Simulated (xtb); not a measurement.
C₃H₈O, charge +2, singlet, at a GFN2-xTB geometry of the parent state (a state made from the parent by changing its charge).

Input for xtb:
```
$ xtb mol.xyz --gfn 1 --chrg 2 --uhf 0 --json

# file mol.xyz
12

O      0.02217187    -0.70637156    -0.00891756
C     -0.00191006     0.70379066     0.00906344
C      1.31940794    -1.23577614    -0.00427645
C     -1.44920700     1.16750381     0.00224778
H      0.51537054     1.07502478     0.90896197
H      0.53111673     1.09799856    -0.87167144
H      1.21557456    -2.31874503    -0.01916715
H      1.88715969    -0.91090045    -0.88622004
H      1.87140251    -0.93389025     0.89565558
H     -1.94985378     0.79906787    -0.88859537
H     -1.96544310     0.77632297     0.87429802
H     -1.49244744     2.25298407     0.01587030
```

Task: Give the partial charges in atom order at the level GFN1-xTB in xtb 6.7.1.

Result: O1 -0.21, C2 0.22, C3 0.20, C4 -0.02, H5 0.26, H6 0.26, H7 0.19, H8 0.23, H9 0.23, H10 0.25, H11 0.25, H12 0.16

Task: Predict the total energy from GFN1-xTB.

Result: -13.9853 Eh

Task: What is the computed HOMO-LUMO gap (GFN1-xTB)?

Result: 0.44 eV
